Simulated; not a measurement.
# Nudged elastic band run: CH$_{5}$AlB

Input file:

```yaml
crystal:
  periodic: [false, false, false]
  atoms:
    - { symbol: C, position_ang: [-0.650521, 0.528922, -0.632925] }
    - { symbol: B, position_ang: [-0.377718, 0.941167, 0.73949] }
    - { symbol: Al, position_ang: [0.651723, -0.976196, 0.265] }
    - { symbol: H, position_ang: [-1.325033, -0.299674, -0.901651] }
    - { symbol: H, position_ang: [-0.413531, 1.18423, -1.48849] }
    - { symbol: H, position_ang: [0.025898, 1.83898, 1.419198] }
    - { symbol: H, position_ang: [-0.153321, -2.355057, 0.171997] }
    - { symbol: H, position_ang: [2.242513, -0.862372, 0.427383] }
magnetization:
  spin_polarized: true
  initial_magnetization: 1
basis:
  gaussian: { orbitals: "6-31G*" }
hamiltonian:
  xc: pbe
  dispersion: d4
neb:
  order_check: false
  images: 7
  f_tol: 0.05
  max_iterations: 60
  final_atoms:
    - { symbol: C, position_ang: [-0.62244734, 0.43845119, -0.51265471] }
    - { symbol: B, position_ang: [0.18724699, 0.74044895, 0.69944856] }
    - { symbol: Al, position_ang: [0.99967212, -1.01173252, -0.37790745] }
    - { symbol: H, position_ang: [-1.31119556, -0.41869088, -0.59673829] }
    - { symbol: H, position_ang: [-0.76194213, 1.17889502, -1.30848891] }
    - { symbol: H, position_ang: [0.76756128, 1.76105552, 0.95501421] }
    - { symbol: H, position_ang: [0.26938586, -2.45103705, -0.29718569] }
    - { symbol: H, position_ang: [0.47172877, -0.23739022, 1.43851428] }
  initial_path:
    images:
      - { positions_ang: [[-0.650521, 0.528922, -0.632925], [-0.377718, 0.941167, 0.73949], [0.651723, -0.976196, 0.265], [-1.325033, -0.299674, -0.901651], [-0.413531, 1.18423, -1.48849], [0.025898, 1.83898, 1.419198], [-0.153321, -2.355057, 0.171997], [2.242513, -0.862372, 0.427383]] }
      - { positions_ang: [[-0.62889904, 0.5203846, -0.63462865], [-0.27026725, 0.88489058, 0.72266697], [0.67694118, -1.01785145, 0.20100857], [-1.30040682, -0.31337735, -0.88782405], [-0.48497416, 1.20548877, -1.46426619], [0.16006399, 1.78532198, 1.36351245], [-0.13168599, -2.38385567, 0.13959357], [1.97923809, -0.68100146, 0.55993933]] }
      - { positions_ang: [[-0.60727708, 0.5118472, -0.63633231], [-0.1628165, 0.82861416, 0.70584393], [0.70215936, -1.0595069, 0.13701713], [-1.27578064, -0.3270807, -0.87399709], [-0.55641732, 1.22674754, -1.44004238], [0.29422998, 1.73166397, 1.3078269], [-0.11005097, -2.41265434, 0.10719015], [1.71596318, -0.49963093, 0.69249566]] }
      - { positions_ang: [[-0.58565512, 0.5033098, -0.63803596], [-0.05536575, 0.77233774, 0.6890209], [0.72737754, -1.10116234, 0.0730257], [-1.25115446, -0.34078404, -0.86017014], [-0.62786049, 1.24800631, -1.41581857], [0.42839597, 1.67800595, 1.25214135], [-0.08841596, -2.44145302, 0.07478672], [1.45268826, -0.31826039, 0.82505199]] }
      - { positions_ang: [[-0.56403315, 0.4947724, -0.63973962], [0.05208501, 0.71606132, 0.67219787], [0.75259572, -1.14281779, 0.00903427], [-1.22652828, -0.35448739, -0.84634318], [-0.69930365, 1.26926507, -1.39159476], [0.56256196, 1.62434793, 1.1964558], [-0.06678095, -2.47025169, 0.0423833], [1.18941335, -0.13688986, 0.95760833]] }
      - { positions_ang: [[-0.5786367, 0.4806921, -0.60796839], [0.0858755, 0.72215823, 0.67901054], [0.81436482, -1.11004648, -0.08770116], [-1.2476951, -0.37053826, -0.78394196], [-0.71496327, 1.24667256, -1.3708183], [0.61381179, 1.65852483, 1.13609541], [0.01726076, -2.46544803, -0.04250895], [1.00999221, -0.16201495, 1.07783481]] }
      - { positions_ang: [[-0.59324024, 0.4666118, -0.57619717], [0.119666, 0.72825513, 0.68582321], [0.87613392, -1.07727516, -0.18443659], [-1.26886192, -0.38658913, -0.72154073], [-0.73062289, 1.22408005, -1.35004184], [0.66506162, 1.69270173, 1.07573501], [0.10130246, -2.46064437, -0.1274012], [0.83057106, -0.18714004, 1.1980613]] }
      - { positions_ang: [[-0.60784379, 0.45253149, -0.54442594], [0.15345649, 0.73435204, 0.69263589], [0.93790302, -1.04450384, -0.28117202], [-1.29002874, -0.40264001, -0.65913951], [-0.74628251, 1.20148753, -1.32926537], [0.71631145, 1.72687862, 1.01537461], [0.18534416, -2.45584071, -0.21229345], [0.65114992, -0.21226513, 1.31828779]] }
      - { positions_ang: [[-0.62244734, 0.43845119, -0.51265471], [0.18724699, 0.74044895, 0.69944856], [0.99967212, -1.01173252, -0.37790745], [-1.31119556, -0.41869088, -0.59673829], [-0.76194213, 1.17889502, -1.30848891], [0.76756128, 1.76105552, 0.95501421], [0.26938586, -2.45103705, -0.29718569], [0.47172877, -0.23739022, 1.43851428]] }
```

Run as:

```bash
$ dft run input.yaml --threads 1 --pin off --max-ram 2048MiB --backend cpu --events-out ev --progress --plain --runs-dir out
```

Output, in part (warnings, iteration lines):

```
NEB end point (image 0): max|allowed force component| = 1.806e-2 eV/Å (the criterion of neb.relax_end_points is 1.000e-2)
NEB end point (image 8): max|allowed force component| = 8.599e-3 eV/Å (the criterion of neb.relax_end_points is 1.000e-2)
NEB iter   1: max|band force component| = 6.129e0 eV/Å  barrier→ = 1.7865 eV  barrier← = 2.4582 eV  Δτ_max = 0.1931 Å  (339 SCF iters)
NEB iter   2: max|band force component| = 2.632e0 eV/Å  barrier→ = 0.7927 eV  barrier← = 1.4645 eV  Δτ_max = 0.1965 Å  (223 SCF iters)
NEB iter   3: max|band force component| = 9.630e-1 eV/Å  barrier→ = 0.5753 eV  barrier← = 1.2471 eV  Δτ_max = 0.1972 Å  (222 SCF iters)
NEB iter   4: max|band force component| = 4.019e-1 eV/Å  barrier→ = 0.4947 eV  barrier← = 1.1665 eV  CI = image 4  Δτ_max = 0.1959 Å  (220 SCF iters)
NEB iter   5: max|band force component| = 5.556e-1 eV/Å  barrier→ = 0.4305 eV  barrier← = 1.1023 eV  CI = image 4  Δτ_max = 0.1003 Å  (217 SCF iters)
NEB iter   6: max|band force component| = 5.151e-1 eV/Å  barrier→ = 0.3993 eV  barrier← = 1.0711 eV  CI = image 4  Δτ_max = 0.0501 Å  (207 SCF iters)
NEB iter   7: max|band force component| = 2.855e-1 eV/Å  barrier→ = 0.3962 eV  barrier← = 1.0680 eV  CI = image 4  Δτ_max = 0.1001 Å  (207 SCF iters)
NEB iter   8: max|band force component| = 1.454e-1 eV/Å  barrier→ = 0.4075 eV  barrier← = 1.0793 eV  CI = image 4  Δτ_max = 0.1009 Å  (212 SCF iters)
NEB iter   9: max|band force component| = 2.023e-1 eV/Å  barrier→ = 0.4046 eV  barrier← = 1.0763 eV  CI = image 4  Δτ_max = 0.0502 Å  (199 SCF iters)
NEB iter  10: max|band force component| = 2.052e-1 eV/Å  barrier→ = 0.4033 eV  barrier← = 1.0750 eV  CI = image 4  Δτ_max = 0.0250 Å  (197 SCF iters)
NEB iter  11: max|band force component| = 1.418e-1 eV/Å  barrier→ = 0.4030 eV  barrier← = 1.0748 eV  CI = image 4  Δτ_max = 0.0501 Å  (188 SCF iters)
NEB iter  12: max|band force component| = 1.558e-1 eV/Å  barrier→ = 0.4030 eV  barrier← = 1.0747 eV  CI = image 4  Δτ_max = 0.1000 Å  (179 SCF iters)
NEB iter  13: max|band force component| = 1.810e-1 eV/Å  barrier→ = 0.4029 eV  barrier← = 1.0747 eV  CI = image 4  Δτ_max = 0.1942 Å  (180 SCF iters)
NEB iter  14: max|band force component| = 3.190e-1 eV/Å  barrier→ = 0.4029 eV  barrier← = 1.0747 eV  CI = image 4  Δτ_max = 0.0984 Å  (175 SCF iters)
NEB iter  15: max|band force component| = 3.841e-1 eV/Å  barrier→ = 0.4029 eV  barrier← = 1.0747 eV  CI = image 4  Δτ_max = 0.0499 Å  (169 SCF iters)
NEB iter  16: max|band force component| = 2.176e-1 eV/Å  barrier→ = 0.4029 eV  barrier← = 1.0747 eV  CI = image 4  Δτ_max = 0.0500 Å  (166 SCF iters)
NEB iter  17: max|band force component| = 2.759e-1 eV/Å  barrier→ = 0.4029 eV  barrier← = 1.0747 eV  CI = image 4  Δτ_max = 0.1000 Å  (163 SCF iters)
NEB iter  18: max|band force component| = 3.872e-1 eV/Å  barrier→ = 0.4029 eV  barrier← = 1.0747 eV  CI = image 4  Δτ_max = 0.1008 Å  (161 SCF iters)
NEB iter  19: max|band force component| = 6.927e-1 eV/Å  barrier→ = 0.4029 eV  barrier← = 1.0747 eV  CI = image 4  Δτ_max = 0.0505 Å  (160 SCF iters)
NEB iter  20: max|band force component| = 4.260e-1 eV/Å  barrier→ = 0.4029 eV  barrier← = 1.0747 eV  CI = image 4  Δτ_max = 0.1005 Å  (156 SCF iters)
NEB iter  21: max|band force component| = 3.448e-1 eV/Å  barrier→ = 0.4029 eV  barrier← = 1.0747 eV  CI = image 4  Δτ_max = 0.1991 Å  (159 SCF iters)
NEB iter  22: max|band force component| = 3.526e-1 eV/Å  barrier→ = 0.4029 eV  barrier← = 1.0747 eV  CI = image 4  Δτ_max = 0.1989 Å  (160 SCF iters)
NEB iter  23: max|band force component| = 6.682e-1 eV/Å  barrier→ = 0.4029 eV  barrier← = 1.0747 eV  CI = image 4  Δτ_max = 0.1999 Å  (163 SCF iters)
NEB iter  24: max|band force component| = 4.117e-1 eV/Å  barrier→ = 0.4029 eV  barrier← = 1.0747 eV  CI = image 4  Δτ_max = 0.1993 Å  (164 SCF iters)
NEB iter  25: max|band force component| = 6.875e-1 eV/Å  barrier→ = 0.4029 eV  barrier← = 1.0747 eV  CI = image 4  Δτ_max = 0.0996 Å  (174 SCF iters)
NEB iter  26: max|band force component| = 6.721e-1 eV/Å  barrier→ = 0.4029 eV  barrier← = 1.0747 eV  CI = image 4  Δτ_max = 0.0999 Å  (167 SCF iters)
NEB iter  27: max|band force component| = 5.058e-1 eV/Å  barrier→ = 0.4029 eV  barrier← = 1.0747 eV  CI = image 4  Δτ_max = 0.2000 Å  (164 SCF iters)
NEB iter  28: max|band force component| = 4.417e-1 eV/Å  barrier→ = 0.4029 eV  barrier← = 1.0747 eV  CI = image 4  Δτ_max = 0.2000 Å  (174 SCF iters)
NEB iter  29: max|band force component| = 2.722e-1 eV/Å  barrier→ = 0.4029 eV  barrier← = 1.0747 eV  CI = image 4  Δτ_max = 0.2000 Å  (161 SCF iters)
NEB iter  30: max|band force component| = 2.287e-1 eV/Å  barrier→ = 0.4029 eV  barrier← = 1.0747 eV  CI = image 4  Δτ_max = 0.1989 Å  (163 SCF iters)
NEB iter  31: max|band force component| = 2.275e-1 eV/Å  barrier→ = 0.4029 eV  barrier← = 1.0747 eV  CI = image 4  Δτ_max = 0.1987 Å  (162 SCF iters)
NEB iter  32: max|band force component| = 6.759e-1 eV/Å  barrier→ = 0.4029 eV  barrier← = 1.0747 eV  CI = image 4  Δτ_max = 0.0994 Å  (165 SCF iters)
NEB iter  33: max|band force component| = 8.503e-1 eV/Å  barrier→ = 0.4029 eV  barrier← = 1.0747 eV  CI = image 4  Δτ_max = 0.0995 Å  (166 SCF iters)
NEB iter  34: max|band force component| = 9.085e-1 eV/Å  barrier→ = 0.4029 eV  barrier← = 1.0747 eV  CI = image 4  Δτ_max = 0.0857 Å  (163 SCF iters)
NEB iter  35: max|band force component| = 6.767e-1 eV/Å  barrier→ = 0.4029 eV  barrier← = 1.0747 eV  CI = image 4  Δτ_max = 0.1989 Å  (161 SCF iters)
NEB iter  36: max|band force component| = 5.066e-1 eV/Å  barrier→ = 0.4029 eV  barrier← = 1.0747 eV  CI = image 4  Δτ_max = 0.1975 Å  (167 SCF iters)
NEB iter  37: max|band force component| = 3.073e-1 eV/Å  barrier→ = 0.4029 eV  barrier← = 1.0747 eV  CI = image 4  Δτ_max = 0.2000 Å  (156 SCF iters)
NEB iter  38: max|band force component| = 3.375e-1 eV/Å  barrier→ = 0.4029 eV  barrier← = 1.0747 eV  CI = image 4  Δτ_max = 0.1004 Å  (150 SCF iters)
NEB iter  39: max|band force component| = 2.185e-1 eV/Å  barrier→ = 0.4029 eV  barrier← = 1.0747 eV  CI = image 4  Δτ_max = 0.1000 Å  (146 SCF iters)
NEB iter  40: max|band force component| = 3.155e-1 eV/Å  barrier→ = 0.4029 eV  barrier← = 1.0747 eV  CI = image 4  Δτ_max = 0.0503 Å  (149 SCF iters)
NEB iter  41: max|band force component| = 1.766e-1 eV/Å  barrier→ = 0.4029 eV  barrier← = 1.0747 eV  CI = image 4  Δτ_max = 0.0500 Å  (153 SCF iters)
NEB iter  42: max|band force component| = 1.511e-1 eV/Å  barrier→ = 0.4029 eV  barrier← = 1.0747 eV  CI = image 4  Δτ_max = 0.0500 Å  (150 SCF iters)
NEB iter  43: max|band force component| = 1.885e-1 eV/Å  barrier→ = 0.4029 eV  barrier← = 1.0747 eV  CI = image 4  Δτ_max = 0.0250 Å  (148 SCF iters)
NEB iter  44: max|band force component| = 8.853e-2 eV/Å  barrier→ = 0.4029 eV  barrier← = 1.0747 eV  CI = image 4  Δτ_max = 0.0501 Å  (160 SCF iters)
NEB iter  45: max|band force component| = 9.383e-2 eV/Å  barrier→ = 0.4029 eV  barrier← = 1.0747 eV  CI = image 4  Δτ_max = 0.0501 Å  (157 SCF iters)
NEB iter  46: max|band force component| = 1.064e-1 eV/Å  barrier→ = 0.4029 eV  barrier← = 1.0747 eV  CI = image 4  Δτ_max = 0.1005 Å  (140 SCF iters)
NEB iter  47: max|band force component| = 1.289e-1 eV/Å  barrier→ = 0.4029 eV  barrier← = 1.0747 eV  CI = image 4  Δτ_max = 0.0999 Å  (152 SCF iters)
NEB iter  48: max|band force component| = 1.944e-1 eV/Å  barrier→ = 0.4029 eV  barrier← = 1.0747 eV  CI = image 4  Δτ_max = 0.1007 Å  (155 SCF iters)
NEB iter  49: max|band force component| = 2.261e-1 eV/Å  barrier→ = 0.4029 eV  barrier← = 1.0747 eV  CI = image 4  Δτ_max = 0.0503 Å  (144 SCF iters)
NEB iter  50: max|band force component| = 3.434e-1 eV/Å  barrier→ = 0.4029 eV  barrier← = 1.0747 eV  CI = image 4  Δτ_max = 0.0251 Å  (152 SCF iters)
NEB iter  51: max|band force component| = 2.943e-1 eV/Å  barrier→ = 0.4029 eV  barrier← = 1.0747 eV  CI = image 4  Δτ_max = 0.0502 Å  (154 SCF iters)
NEB iter  52: max|band force component| = 4.206e-1 eV/Å  barrier→ = 0.4029 eV  barrier← = 1.0747 eV  CI = image 4  Δτ_max = 0.1007 Å  (152 SCF iters)
NEB iter  53: max|band force component| = 6.659e-1 eV/Å  barrier→ = 0.4029 eV  barrier← = 1.0747 eV  CI = image 4  Δτ_max = 0.1990 Å  (146 SCF iters)
NEB iter  54: max|band force component| = 1.079e0 eV/Å  barrier→ = 0.4029 eV  barrier← = 1.0747 eV  CI = image 4  Δτ_max = 0.2000 Å  (152 SCF iters)
NEB iter  55: max|band force component| = 1.082e0 eV/Å  barrier→ = 0.4029 eV  barrier← = 1.0747 eV  CI = image 4  Δτ_max = 0.1902 Å  (152 SCF iters)
NEB iter  56: max|band force component| = 6.301e-1 eV/Å  barrier→ = 0.4029 eV  barrier← = 1.0747 eV  CI = image 4  Δτ_max = 0.1980 Å  (148 SCF iters)
NEB iter  57: max|band force component| = 6.056e-1 eV/Å  barrier→ = 0.4029 eV  barrier← = 1.0747 eV  CI = image 4  Δτ_max = 0.1972 Å  (153 SCF iters)
NEB iter  58: max|band force component| = 1.130e0 eV/Å  barrier→ = 0.4029 eV  barrier← = 1.0747 eV  CI = image 4  Δτ_max = 0.0969 Å  (164 SCF iters)
NEB iter  59: max|band force component| = 2.407e-1 eV/Å  barrier→ = 0.4029 eV  barrier← = 1.0747 eV  CI = image 4  Δτ_max = 0.0504 Å  (159 SCF iters)
NEB iter  60: max|band force component| = 1.907e-1 eV/Å  barrier→ = 0.4029 eV  barrier← = 1.0747 eV  CI = image 4  Δτ_max = 0.0430 Å  (146 SCF iters)
Error: NEB band did not converge after 60 iterations: max|band force component| = 1.91e-1 eV/Å (threshold 5.0e-2); raise `neb.max_iterations` in a new run, which can start from the last band evaluated (`neb.initial_path`, with `crystal.atoms` and `neb.final_atoms` set to its first and last images), …
```

The run ended unconverged. The band didn't meet its force threshold, so its energies are provisional: the largest band force was still 0.19 eV/Å, and over the last iterations the top stayed at 0.40 eV. Neighbouring images lie up to 2.3 Å apart, so the band is torn or far too coarse.

Final band (atoms are numbered from 1 in the order of the input):

| image | path coordinate (Å) | energy (kJ/mol) | B2–H8 (Å) |
| --- | --- | --- | --- |
| 0 | 0.00 | 0.0 | 3.20 |
| 1 | 0.42 | 2.1 | 3.03 |
| 2 | 0.84 | 10.0 | 2.80 |
| 3 | 1.26 | 25.8 | 2.47 |
| 4 | 1.67 | 38.9 | 2.02 |
| 5 | 3.98 | -43.6 | 1.25 |
| 6 | 6.29 | -60.8 | 1.22 |
| 7 | 8.60 | -41.8 | 1.27 |
| 8 | 10.91 | -64.8 | 1.26 |

The run took 13 min on 1 thread of Arm Neoverse V2, on a shared host, peak memory 0.22 GiB.
